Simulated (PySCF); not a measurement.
# CH3···C3H3: magnetic exchange, part 2 of 2

PySCF 2.14.0. Atoms count from 0. Earlier steps stand in the parts before.

## 5. Magnetic exchange: BHandHLYP/x2c-TZVPall, X2C in dimethylsulfoxide

The job: settings as JSON, then the geometry in Å.

```
{"job": {"kind": "bs", "xc": "BHandHLYP", "grid": 1, "basis": "x2c-TZVPall", "rks": true, "solvent": "dimethylsulfoxide", "x2c": true}, "charge": 0, "high_spin_multiplicity": 3, "spin_sites": [[[0, 1, 2, 3], 1], [[4, 5, 6, 7, 8, 9], 1]]}
C      0.265500     0.455800    -2.577900
H      0.917500    -0.389300    -2.578200
H      0.671500     1.443000    -2.578200
H     -0.792500     0.313900    -2.578200
C      0.265500     0.455800     1.374100
C      0.194500    -0.979300     1.668200
C     -0.947500    -0.313800     1.668600
H      0.718300     1.232900     1.968900
H      0.707900    -1.898600     1.816300
H     -2.000600    -0.320200     1.816200
```

Level: BHandHLYP/x2c-TZVPall high-spin, broken-symmetry and restricted single points, scalar X2C, IEF-PCM dimethylsulfoxide.

What it wrote:

```text
high-spin state, multiplicity 3
final grid: 35552 points
cycle   1  E = -155.7899244640  dE =  3.573e-01  |g| = 1.780e-01  |ddm| = 1.599e+00
cycle   2  E = -155.8084949768  dE = -1.857e-02  |g| = 9.959e-02  |ddm| = 2.391e-01
cycle   3  E = -155.8134132842  dE = -4.918e-03  |g| = 3.714e-02  |ddm| = 1.125e-01
cycle   4  E = -155.8144369905  dE = -1.024e-03  |g| = 9.855e-03  |ddm| = 3.765e-02
cycle   5  E = -155.8145429993  dE = -1.060e-04  |g| = 4.413e-03  |ddm| = 1.467e-02
cycle   6  E = -155.8145810571  dE = -3.806e-05  |g| = 1.575e-03  |ddm| = 1.088e-02
cycle   7  E = -155.8145858098  dE = -4.753e-06  |g| = 3.986e-04  |ddm| = 4.632e-03
cycle   8  E = -155.8145860214  dE = -2.116e-07  |g| = 1.822e-04  |ddm| = 8.796e-04
cycle   9  E = -155.8145860597  dE = -3.831e-08  |g| = 5.870e-05  |ddm| = 3.439e-04
cycle  10  E = -155.8145860652  dE = -5.472e-09  |g| = 1.805e-05  |ddm| = 1.247e-04
converged SCF energy = -155.8145860652

broken-symmetry state, M_S = 0, start: spins of the second site flipped
final grid: 35552 points
cycle   1  E = -155.8154212811  dE = -4.767e-03  |g| = 1.675e-02  |ddm| = 8.555e-02
cycle   2  E = -155.8157793187  dE = -3.580e-04  |g| = 6.152e-03  |ddm| = 2.846e-02
cycle   3  E = -155.8158347611  dE = -5.544e-05  |g| = 3.438e-03  |ddm| = 1.377e-02
cycle   4  E = -155.8158438012  dE = -9.040e-06  |g| = 1.199e-03  |ddm| = 4.072e-03
cycle   5  E = -155.8158457940  dE = -1.993e-06  |g| = 4.590e-04  |ddm| = 2.578e-03
cycle   6  E = -155.8158459407  dE = -1.466e-07  |g| = 8.635e-05  |ddm| = 4.545e-04
cycle   7  E = -155.8158459557  dE = -1.509e-08  |g| = 2.645e-05  |ddm| = 2.780e-04
cycle   8  E = -155.8158459570  dE = -1.301e-09  |g| = 1.389e-05  |ddm| = 7.306e-05
converged SCF energy = -155.8158459570

<S^2> high spin = 2.0095, broken symmetry = 0.9953
E(HS) - E(BS) = 276.51 cm-1
J_noodleman = -276.51 cm-1
J_unprojected = -138.26 cm-1
J_yamaguchi = -272.64 cm-1

restricted closed-shell singlet
final grid: 35552 points
cycle   1  E = -155.0430005835  dE =  5.735e-01  |g| = 1.409e+00  |ddm| = 1.678e+00
cycle   2  E = -154.3003279509  dE =  7.427e-01  |g| = 2.236e+00  |ddm| = 2.844e+00
cycle   3  E = -155.6235159443  dE = -1.323e+00  |g| = 6.056e-01  |ddm| = 2.071e+00
cycle   4  E = -155.7520190083  dE = -1.285e-01  |g| = 7.058e-02  |ddm| = 5.520e-01
cycle   5  E = -155.7536542073  dE = -1.635e-03  |g| = 6.357e-02  |ddm| = 1.924e-01
cycle   6  E = -155.7545355732  dE = -8.814e-04  |g| = 3.264e-02  |ddm| = 4.615e-02
cycle   7  E = -155.7547571933  dE = -2.216e-04  |g| = 2.026e-02  |ddm| = 3.338e-02
cycle   8  E = -155.7548733259  dE = -1.161e-04  |g| = 7.317e-03  |ddm| = 2.521e-02
cycle   9  E = -155.7548897858  dE = -1.646e-05  |g| = 6.839e-04  |ddm| = 1.068e-02
cycle  10  E = -155.7548899308  dE = -1.450e-07  |g| = 7.793e-05  |ddm| = 7.654e-04
cycle  11  E = -155.7548899332  dE = -2.351e-09  |g| = 2.783e-05  |ddm| = 1.671e-04
converged SCF energy = -155.7548899332
```

Run time: 16 s. Hardware: 1 thread of Arm Neoverse V1, shared host.

In short:

```tsv
quantity	value
J (Yamaguchi)	-273 cm⁻¹
low less high spin, projected	-1.6 kcal/mol
closed shell less high spin (no spin gap: the broken-symmetry state lies far lower)	37.5 kcal/mol
```

## 6. Magnetic exchange: PBE/def2-SVP, grid 0

The job, as its differences from that of step 5:

```diff
@@ -1,2 +1,2 @@
-{"job": {"kind": "bs", "xc": "BHandHLYP", "grid": 1, "basis": "x2c-TZVPall", "rks": true, "solvent": "dimethylsulfoxide", "x2c": true}, "charge": 0, "high_spin_multiplicity": 3, "spin_sites": [[[0, 1, 2, 3], 1], [[4, 5, 6, 7, 8, 9], 1]]}
+{"job": {"kind": "bs", "xc": "PBE", "grid": 0, "basis": "def2-SVP", "rks": true}, "charge": 0, "high_spin_multiplicity": 3, "spin_sites": [[[0, 1, 2, 3], 1], [[4, 5, 6, 7, 8, 9], 1]]}
 C      0.265500     0.455800    -2.577900
```

Level: PBE/def2-SVP high-spin, broken-symmetry and restricted single points, gas phase.

What it wrote:

```text
high-spin state, multiplicity 3
final grid: 8064 points
cycle   1  E = -155.3654879967  dE =  2.195e-01  |g| = 2.785e-01  |ddm| = 2.295e+00
cycle   2  E = -155.3326114589  dE =  3.288e-02  |g| = 3.792e-01  |ddm| = 7.393e-01
cycle   3  E = -155.4152707771  dE = -8.266e-02  |g| = 4.514e-02  |ddm| = 4.602e-01
cycle   4  E = -155.4158491804  dE = -5.784e-04  |g| = 3.219e-02  |ddm| = 6.761e-02
cycle   5  E = -155.4164070738  dE = -5.579e-04  |g| = 2.970e-03  |ddm| = 3.943e-02
cycle   6  E = -155.4164133903  dE = -6.316e-06  |g| = 1.320e-03  |ddm| = 7.639e-03
cycle   7  E = -155.4164133040  dE =  8.631e-08  |g| = 1.471e-03  |ddm| = 2.997e-03
cycle   8  E = -155.4164143916  dE = -1.088e-06  |g| = 5.031e-04  |ddm| = 2.111e-03
cycle   9  E = -155.4164145324  dE = -1.409e-07  |g| = 8.778e-05  |ddm| = 6.316e-04
cycle  10  E = -155.4164145376  dE = -5.115e-09  |g| = 1.418e-05  |ddm| = 1.267e-04
converged SCF energy = -155.4164145376

broken-symmetry state, M_S = 0, start: spins of the second site flipped
final grid: 8064 points
cycle   1  E = -155.4178621214  dE = -3.896e-03  |g| = 1.293e-02  |ddm| = 2.269e-01
cycle   2  E = -155.4176803089  dE =  1.818e-04  |g| = 2.422e-02  |ddm| = 6.831e-02
cycle   3  E = -155.4180507818  dE = -3.705e-04  |g| = 2.885e-03  |ddm| = 3.004e-02
cycle   4  E = -155.4180547457  dE = -3.964e-06  |g| = 2.547e-03  |ddm| = 7.649e-03
cycle   5  E = -155.4180583975  dE = -3.652e-06  |g| = 6.755e-04  |ddm| = 3.042e-03
cycle   6  E = -155.4180587707  dE = -3.733e-07  |g| = 1.505e-04  |ddm| = 1.394e-03
cycle   7  E = -155.4180587836  dE = -1.287e-08  |g| = 8.554e-05  |ddm| = 3.173e-04
cycle   8  E = -155.4180587859  dE = -2.292e-09  |g| = 5.724e-05  |ddm| = 1.508e-04
converged SCF energy = -155.4180587859

<S^2> high spin = 2.0055, broken symmetry = 0.9581
E(HS) - E(BS) = 360.87 cm-1
J_noodleman = -360.87 cm-1
J_unprojected = -180.44 cm-1
J_yamaguchi = -344.54 cm-1

restricted closed-shell singlet
final grid: 8064 points
cycle   1  E = -145.4460061959  dE =  9.669e+00  |g| = 2.933e+00  |ddm| = 8.392e+00
cycle   2  E = -78.1021578314  dE =  6.734e+01  |g| = 7.944e+00  |ddm| = 2.097e+01
cycle   3  E = -85.9606790283  dE = -7.859e+00  |g| = 6.813e+00  |ddm| = 1.011e+01
cycle   4  E = -113.4641519631  dE = -2.750e+01  |g| = 6.206e+00  |ddm| = 7.125e+00
cycle   5  E = -136.5472169970  dE = -2.308e+01  |g| = 4.875e+00  |ddm| = 1.010e+01
cycle   6  E = -138.2671194602  dE = -1.720e+00  |g| = 4.457e+00  |ddm| = 3.440e+00
cycle   7  E = -154.2367009334  dE = -1.597e+01  |g| = 1.784e+00  |ddm| = 1.465e+01
cycle   8  E = -155.0950294496  dE = -8.583e-01  |g| = 6.013e-01  |ddm| = 1.418e+00
cycle   9  E = -154.9863137876  dE =  1.087e-01  |g| = 6.972e-01  |ddm| = 2.287e+00
cycle  10  E = -155.1201767063  dE = -1.339e-01  |g| = 6.777e-01  |ddm| = 2.078e+00
cycle  11  E = -155.0659257819  dE =  5.425e-02  |g| = 6.347e-01  |ddm| = 2.020e+00
cycle  12  E = -155.3698860577  dE = -3.040e-01  |g| = 2.257e-01  |ddm| = 1.016e+00
cycle  13  E = -154.9963973437  dE =  3.735e-01  |g| = 6.952e-01  |ddm| = 1.189e+00
cycle  14  E = -155.0124864445  dE = -1.609e-02  |g| = 6.724e-01  |ddm| = 8.102e-02
cycle  15  E = -155.0352677015  dE = -2.278e-02  |g| = 6.634e-01  |ddm| = 1.274e-01
cycle  16  E = -155.1638088792  dE = -1.285e-01  |g| = 6.014e-01  |ddm| = 4.014e-01
cycle  17  E = -155.3529476128  dE = -1.891e-01  |g| = 2.810e-01  |ddm| = 1.339e+00
cycle  18  E = -155.3253901944  dE =  2.756e-02  |g| = 3.705e-01  |ddm| = 9.060e-01
cycle  19  E = -155.3618400726  dE = -3.645e-02  |g| = 2.604e-01  |ddm| = 1.768e-01
cycle  20  E = -155.3916410300  dE = -2.980e-02  |g| = 4.971e-02  |ddm| = 2.791e-01
cycle  21  E = -155.3920304590  dE = -3.894e-04  |g| = 3.958e-02  |ddm| = 1.451e-02
cycle  22  E = -155.3925238830  dE = -4.934e-04  |g| = 2.161e-02  |ddm| = 2.353e-02
cycle  23  E = -155.3927216504  dE = -1.978e-04  |g| = 5.164e-03  |ddm| = 2.180e-02
cycle  24  E = -155.3927332712  dE = -1.162e-05  |g| = 7.511e-04  |ddm| = 5.852e-03
cycle  25  E = -155.3927335007  dE = -2.294e-07  |g| = 2.250e-04  |ddm| = 9.547e-04
cycle  26  E = -155.3927334940  dE =  6.614e-09  |g| = 2.255e-04  |ddm| = 4.630e-04
cycle  27  E = -155.3927335159  dE = -2.185e-08  |g| = 1.788e-05  |ddm| = 2.661e-04
cycle  28  E = -155.3927335160  dE = -8.600e-11  |g| = 1.098e-05  |ddm| = 9.030e-06
converged SCF energy = -155.3927335160
```

Run time: 7.8 s. Hardware: 1 thread of Arm Neoverse V1, shared host.

From this job:

```tsv
quantity	value
J (Yamaguchi)	-345 cm⁻¹
low less high spin, projected	-2.0 kcal/mol
closed shell less high spin (no spin gap: the broken-symmetry state lies far lower)	14.9 kcal/mol
```

## 7. The levels compared

J for H = −2J S1·S2; the gap is low spin less high spin (projected; unprojected where the broken-symmetry state collapsed; or NEVPT2):

```tsv
step	level	geometry	J (cm⁻¹)	gap (kcal/mol)	time
2	CASSCF and SC-NEVPT2/def2-SVP (2,2)	one	-123	-0.7	1.7 s
3	HF/def2-SVP	one	-86	-0.5	1.1 s
4	PBE/def2-SVP	one	-362	-2.1	26 s
5	BHandHLYP/x2c-TZVPall, X2C in dimethylsulfoxide	one	-273	-1.6	16 s
6	PBE/def2-SVP, grid 0	one	-345	-2.0	7.8 s
```

CASSCF times leave out a start SCF that an earlier step had already made.

## 8. Outcome

This closing draws on all 2 parts.

| quantity | value |
| --- | --- |
| J (CASSCF) (step 2, CASSCF and SC-NEVPT2/def2-SVP (2,2)) | -106 cm⁻¹ |
| J (NEVPT2) (step 2, CASSCF and SC-NEVPT2/def2-SVP (2,2)) | -123 cm⁻¹ |
| low less high spin (NEVPT2) (step 2, CASSCF and SC-NEVPT2/def2-SVP (2,2)) | -0.7 kcal/mol |
| diradical index y0 (step 2, CASSCF and SC-NEVPT2/def2-SVP (2,2)) | 0.87 |
| J | -362 (PBE/def2-SVP) to -86 cm⁻¹ (HF/def2-SVP) |

**Reading.** The levels with a meaningful J put the low-spin state lower (antiferromagnetic coupling), from -362 to -86 cm⁻¹.
